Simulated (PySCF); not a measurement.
# A survey of 31P NMR shifts

Method: geometry: GFN2-xTB, σ from GIAO-PBE0/pcSseg-1, in PySCF 2.14.0 with density-fitted response routines (fast rotation and ring inversion assumed for equivalent nuclei, non-relativistic Hamiltonian, isolated molecule, one computed conformer).

Shieldings were converted by a linear fit to measured shifts: 31P (scatter 18.1 ppm rms vs H3PO4, solution or neat liquid). A few per cent of atoms miss by over 2 rms, more outside the fitted compound classes.

Q: Give the 31P shifts of `O=Cc1cpccp1`, `CC(C)(C)[P@@](C)(=O)CO`, `CCP1CCP(P)CC1`.

A: 
```
                                                       compound                                            environment  δ (ppm)
                [O:1]=[CH:2][c:3]1[cH:4][p:5][cH:6][cH:7][p:8]1     P8: phosphorus bonded to 2 C, in a 6-membered ring    247.3
                [O:1]=[CH:2][c:3]1[cH:4][p:5][cH:6][cH:7][p:8]1     P5: phosphorus bonded to 2 C, in a 6-membered ring    219.2
                                         CC(C)(C)[P@@](C)(=O)CO                            phosphorus bonded to 3 C, O     32.0
[CH3:1][CH2:2][P:3]1[CH2:4][CH2:5][P:6]([PH2:7])[CH2:8][CH2:9]1     P3: phosphorus bonded to 3 C, in a 6-membered ring    -36.0
[CH3:1][CH2:2][P:3]1[CH2:4][CH2:5][P:6]([PH2:7])[CH2:8][CH2:9]1  P6: phosphorus bonded to 2 C, P, in a 6-membered ring    -63.3
[CH3:1][CH2:2][P:3]1[CH2:4][CH2:5][P:6]([PH2:7])[CH2:8][CH2:9]1                        P7: phosphorus bonded to P, 2 H   -165.0
```

Q: Match the shifts 231.7, 48.4, 28.3, 6.1, -84.2 ppm to `COC[P@](C)(=O)C(C)C`, `N=[PH3]`, `CCC(C)(C)[P@@](C)(=O)O`, `CC[P@@](C)(=O)c1ccco1`, `O=Cc1cpcpc1`.

A: 231.7: O=Cc1cpcpc1 (phosphorus bonded to 2 C, in a 6-membered ring); 48.4: CCC(C)(C)[P@@](C)(=O)O (phosphorus bonded to 2 C, 2 O); 28.3: COC[P@](C)(=O)C(C)C (phosphorus bonded to 3 C, O); 6.1: CC[P@@](C)(=O)c1ccco1 (phosphorus bonded to 3 C, O); -84.2: N=[PH3] (phosphorus bonded to N, 3 H).

Timing: 8 timed runs behind this (PBE0/pcSseg-1 NMR shielding; inputs of 6 to 24 atoms) took 2 s to 2.6 min of wall time each (median 60 s), on one thread of Intel Xeon 6975P-C (where recorded). Some hosts were shared with other jobs, which can slow a run.
